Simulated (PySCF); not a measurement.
Consider `N#C/C=C/C#N` (C4H2N2). Coordinates in Å; atoms count from 1 in this order:
```
N    -2.9811    0.3132    0.0021
C    -1.8684   -0.0116   -0.0197
C    -0.5087   -0.4337   -0.0488
C     0.5138    0.4386    0.0373
C     1.8732    0.0157    0.0079
N     2.9854   -0.3112   -0.0145
H    -0.3278   -1.5086   -0.1456
H     0.3332    1.5135    0.1341
```

Computed at ωB97X-D3(BJ)/ma-def2-TZVP // PBE0-D3(BJ)/ma-def2-SVP with PySCF (density fitting, grid level 2). Thermal corrections: PBE0-D3(BJ)/ma-def2-SVP frequencies, unscaled, ideal gas at 298.15 K and 1 bar, quasi-RRHO entropy.

(1) What are the vertical and the adiabatic ionisation energy for forming the radical cation?

(2) Where does the unpaired spin of the relaxed radical cation sit?

(3) What oxidation potential follows in acetonitrile (IEF-PCM), given that Fc+/Fc comes at 4.54 V absolute with this functional and basis?

(4) What are the vertical and the adiabatic electron affinity for forming the radical anion?

(5) Where does the unpaired spin of the relaxed radical anion sit?

(6) What reduction potential follows in acetonitrile (IEF-PCM), given that Fc+/Fc comes at 4.54 V absolute with this functional and basis?

(7) How far is −ε(HOMO) from the vertical value by ΔSCF?

## Answers

(1) 11.14 eV vertical and 11.00 eV adiabatic, the latter with zero-point energy.

(2) N1 (nitrile nitrogen) 0.37, N6 (nitrile nitrogen) 0.37, C3 (alkene carbon) 0.25, C4 (alkene carbon) 0.25 (intrinsic atomic orbital populations).

(3) In the gas phase ΔG of oxidation is 10.971 eV, and solvation is -39.0 kJ/mol for the parent and -287.5 kJ/mol for the product, so the absolute potential is 8.39 V, or 3.85 V against Fc+/Fc. Fc+/Fc in acetonitrile, 4.54 V, is ωB97X-D3(BJ)/ma-def2-TZVP on PBE0-D3(BJ)/def2-SVP structures with GFN2-xTB thermal terms. Benchmark calculations put it near 5.0 V in acetonitrile and DMSO, so it is about 0.5 V low, and the value against it can read up to that much too high. The solvent is electrostatics only, on gas-phase structures; the absolute scale refers to an electron at rest in vacuum.

(4) 1.29 eV vertical and 1.50 eV adiabatic, the latter with zero-point energy.

(5) C3 (alkene carbon) 0.33, C4 (alkene carbon) 0.33, N1 (nitrile nitrogen) 0.23, N6 (nitrile nitrogen) 0.23 (intrinsic atomic orbital populations).

(6) In the gas phase −ΔG of reduction is 1.517 eV, and solvation is -39.0 kJ/mol for the parent and -216.1 kJ/mol for the product, so the absolute potential is 3.35 V, or -1.19 V against Fc+/Fc. Fc+/Fc in acetonitrile, 4.54 V, is ωB97X-D3(BJ)/ma-def2-TZVP on PBE0-D3(BJ)/def2-SVP structures with GFN2-xTB thermal terms. Benchmark calculations put it near 5.0 V in acetonitrile and DMSO, so it is about 0.5 V low, and the value against it can read up to that much too high. The solvent is electrostatics only, on gas-phase structures; the absolute scale refers to an electron at rest in vacuum.

(7) −ε(HOMO) = 11.17 eV, which is 0.02 eV above the ΔSCF value.

Differences come from unrounded values, so a last digit can differ from that of the printed terms.

Timing: the PySCF run behind this (8 atoms in its input) took 24 min (wall time) on one thread of Arm Neoverse N1, with a peak memory of 0.79 GiB. The host was shared with other jobs.
